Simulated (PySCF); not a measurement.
# C4H8NO: g tensor and hyperfine couplings

Compound: C4H8NO (doublet state).
Cartesian coordinates in Å at the GFN2-xTB level; atoms count from 1:
```xyz
14
C4H8NO angstrom
C      2.031    0.205   -0.182
C      1.065   -0.445    0.633
O      1.371   -1.341    1.423
N     -0.255   -0.063    0.487
C     -1.271   -0.831    1.157
C     -0.704    0.992   -0.383
H      3.060   -0.066   -0.034
H      1.784    0.828   -1.019
H     -0.772   -1.583    1.766
H     -1.878   -0.187    1.798
H     -1.924   -1.326    0.432
H     -0.063    1.869   -0.296
H     -0.732    0.672   -1.431
H     -1.713    1.278   -0.091
```

The hyperfine couplings belong to this conformer and change with its torsions.

As a line formula: `[CH2]C(=O)N(C)C` [radical].

Theory: UKS B3LYP, pcH-1 on C H N O, non-relativistic, mean-field spin-orbit, GIAO (PySCF 2.14.0). The structure is a single GFN2-xTB conformer in the gas phase; no vibrational or solvent corrections. A GFN2-xTB geometry isn't a minimum of the functional, and hyperfine couplings can be far from their values at a DFT geometry. No stability test was run, so a lower SCF solution isn't excluded.

```
g1, g2, g3                      : 2.00217, 2.00356, 2.00524
g_iso                           : 2.00366
Form of g                       : rhombic: the two nearest values differ by 45 % of g3 − g1
⟨S²⟩                            : 0.7565 (exact 0.7500)
HOMO–LUMO gap, α and β orbitals : 7.56, 3.12 eV
Basis functions                 : 230
```

Hyperfine couplings atom by atom, in MHz; T1 to T3 are the principal values of the dipolar part; ρ(0) is the spin density at the nucleus:

| atom | isotope | a_iso | T1 | T2 | T3 | Mulliken spin population | ρ(0) (bohr⁻³) |
| --- | --- | --- | --- | --- | --- | --- | --- |
| C1 | 13C | 75.1 | -72.3 | -71.6 | 143.8 | 0.96 | 0.0668 |
| C2 | 13C | -39.8 | -10.5 | 2.7 | 7.8 | -0.10 | -0.0354 |
| O3 | 17O | -10.9 | -51.1 | 24.7 | 26.4 | 0.16 | 0.0179 |
| N4 | 14N | 1.6 | -3.3 | -2.7 | 6.0 | 0.06 | 0.0049 |
| C5 | 13C | -3.2 | -0.6 | -0.1 | 0.6 | -0.01 | -0.0029 |
| C6 | 13C | -1.4 | -0.8 | -0.4 | 1.2 | -0.01 | -0.0012 |
| H7 | 1H | -56.5 | -33.6 | -1.8 | 35.4 | -0.04 | -0.0126 |
| H8 | 1H | -56.8 | -34.8 | -1.0 | 35.8 | -0.04 | -0.0127 |
| H9 | 1H | 0.6 | -2.1 | -1.3 | 3.4 | 0.00 | 0.0001 |
| H10 | 1H | 10.7 | -1.3 | -1.0 | 2.3 | 0.01 | 0.0024 |
| H11 | 1H | 15.0 | -1.2 | -1.0 | 2.2 | 0.01 | 0.0034 |
| H12 | 1H | -0.3 | -3.6 | -2.7 | 6.3 | 0.00 | -0.0001 |
| H13 | 1H | 2.9 | -2.2 | -1.9 | 4.1 | 0.00 | 0.0007 |
| H14 | 1H | 2.2 | -1.4 | -1.2 | 2.6 | 0.00 | 0.0005 |

Largest spin populations (Mulliken): C1 (+0.96), O3 (+0.16) and C2 (-0.10). The positive populations add up to 1.19 and the negative ones to -0.19, together 2S = 1. The angles at C1 add up to 359.4°, so it is planar; its axial dipolar tensor and the negative couplings of its protons fit spin in a p orbital normal to that plane.

Axes: g3 points within 12° of the C2–O3 bond.

Under fast tumbling the dipolar parts average out, and these isotropic splittings remain: 1 × 1H (H8, I = 1/2, 2 lines) with 2.02 mT, 1 × 1H (H7, I = 1/2, 2 lines) with 2.01 mT, 3 × 1H (H9/H10/H11, I = 1/2, 4 lines) with 0.31 mT, 3 × 1H (H12/H13/H14, I = 1/2, 4 lines) with 0.06 mT and 1 × 14N (N4, I = 1, 3 lines) with 0.06 mT.

Class means assume fast exchange of nuclei equivalent by connectivity; if that motion is slow, each nucleus keeps its own coupling. H7 and H8 aren't averaged: C1 is flat or nearly so (angle sum 359°), and its turn about the short C1–C2 bond (1.42 Å) is taken as slow. C5 and C6, with what hangs on them, aren't averaged: N4 is flat or nearly so (angle sum 360°), and its turn about the short N4–C2 bond (1.38 Å) is taken as slow. The three 1H nuclei of mean +8.8 MHz run from 0.6 to 15.0 MHz in the frozen geometry.

The 17O coupling of O3 (-10.9 MHz) shows only in satellite lines or after enrichment, since that isotope makes up about 0.038 % of natural oxygen.

The 13C coupling of C1 (75.1 MHz) shows only in satellite lines or after enrichment, since that isotope makes up about 1.07 % of natural carbon.

The PySCF run behind this (14 atoms in its input) took 46 s (wall time) on one thread (processor not recorded).
